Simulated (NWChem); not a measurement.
# phenol (C6H6O); SMILES Oc1ccccc1

All runs: NWChem. Pople sets run with spherical d functions. Each level has its own optimisation; frequencies are unscaled. One conformer.

```json
[
 {"level": "Hartree-Fock/STO-3G", "r C–O (Å)": "1.395", "r H–O (Å)": "0.989", "highest harmonic frequency (cm⁻¹)": "4260", "lowest (cm⁻¹)": "268", "zero-point energy (kcal/mol)": "75.9", "dipole (D)": "1.23"},
 {"level": "Hartree-Fock/3-21G", "r C–O (Å)": "1.377", "r H–O (Å)": "0.964", "highest harmonic frequency (cm⁻¹)": "3916", "lowest (cm⁻¹)": "265", "zero-point energy (kcal/mol)": "70.8", "dipole (D)": "1.63"},
 {"level": "Hartree-Fock/6-31G*", "r C–O (Å)": "1.353", "r H–O (Å)": "0.947", "highest harmonic frequency (cm⁻¹)": "4104", "lowest (cm⁻¹)": "257", "zero-point energy (kcal/mol)": "70.5", "dipole (D)": "1.45"},
 {"level": "B3LYP/6-31G*", "r C–O (Å)": "1.369", "r H–O (Å)": "0.970", "highest harmonic frequency (cm⁻¹)": "3747", "lowest (cm⁻¹)": "234", "zero-point energy (kcal/mol)": "65.8", "dipole (D)": "1.35"},
 {"level": "LDA (Slater exchange, VWN5)/def2-SVP", "r C–O (Å)": "1.343", "r H–O (Å)": "0.977", "highest harmonic frequency (cm⁻¹)": "3710", "lowest (cm⁻¹)": "226", "zero-point energy (kcal/mol)": "64.2", "dipole (D)": "1.42"},
 {"level": "PBE/def2-SVP", "r C–O (Å)": "1.363", "r H–O (Å)": "0.975", "highest harmonic frequency (cm⁻¹)": "3704", "lowest (cm⁻¹)": "224", "zero-point energy (kcal/mol)": "64.1", "dipole (D)": "1.36"},
 {"level": "BLYP/def2-SVP", "r C–O (Å)": "1.373", "r H–O (Å)": "0.977", "highest harmonic frequency (cm⁻¹)": "3660", "lowest (cm⁻¹)": "226", "zero-point energy (kcal/mol)": "63.8", "dipole (D)": "1.33"},
 {"level": "PBE0/def2-SVP", "r C–O (Å)": "1.350", "r H–O (Å)": "0.963", "highest harmonic frequency (cm⁻¹)": "3887", "lowest (cm⁻¹)": "234", "zero-point energy (kcal/mol)": "66.3", "dipole (D)": "1.36"}
]
```
